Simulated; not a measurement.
Ideal-gas functions of C3H4O2, SMILES `O=C1CCO1` at 800 K and 1 bar, from a frequency run at PBE0-D4/def2-TZVP.

Molar mass 72.06 g/mol, point group Cs (symmetry number 1), electronic degeneracy 1, moments of inertia 40.157, 95.311, 129.018 u Å². Harmonic wavenumbers (cm⁻¹, unscaled): 186, 503, 522, 764, 800, 913, 984, 1038, 1064, 1138, 1166, 1204, 1225, 1356, 1447, 1520, 1951, 3097, 3114, 3155, 3176.

Use S(trans) = R[1.5 ln M + 2.5 ln T − 1.1517]; rotational temperatures θ = 24.2544 K / I; S(rot) = R[ln(√π/σ · √(T³/θAθBθC)) + 1.5]; for each mode x = 1.438777 ν̃/T, S = R[x/(eˣ − 1) − ln(1 − e⁻ˣ)] and H = RT x/(eˣ − 1); 1 cm⁻¹ = 0.0119627 kJ/mol; R = 8.31446 J/(mol·K).

Problem. By hand: the entropy, in J/(mol·K).

Solution. Translation 182.7. Rotation: θ = 0.604, 0.2545, 0.188 K, giving 115.3. Vibration, mode by mode: 17.46, 9.43, 9.14, 6.30, 5.97, 5.07, 4.58, 4.24, 4.08, 3.67, 3.53, 3.35, 3.25, 2.70, 2.37, 2.14, 1.15, 0.21, 0.20, 0.19, 0.19, in all 89.2. Electronic 0.0. Sum 387.2 J/(mol·K).

Problem. By hand: H − E and G − E in kJ/mol, counted from the electronic energy.

Solution. Zero-point energy ½ × 30323 × 0.0119627 = 181.4; thermal vibration 42.4; translation, rotation and pV give 4 RT = 26.6. H − E = 250.4 kJ/mol, and G − E = 250.4 − 800 × 387.2/1000 = -59.4 kJ/mol.

Vibration gives 23 % of the entropy.

Wall times of runs on this molecule (9 atoms): PBE0-D4/def2-TZVP relaxation, 13 s; PBE0-D4/def2-TZVP vibrational analysis, 71 s. They ran on 4 threads of Arm Neoverse V1. The hosts were shared with other jobs. The program was a development build.
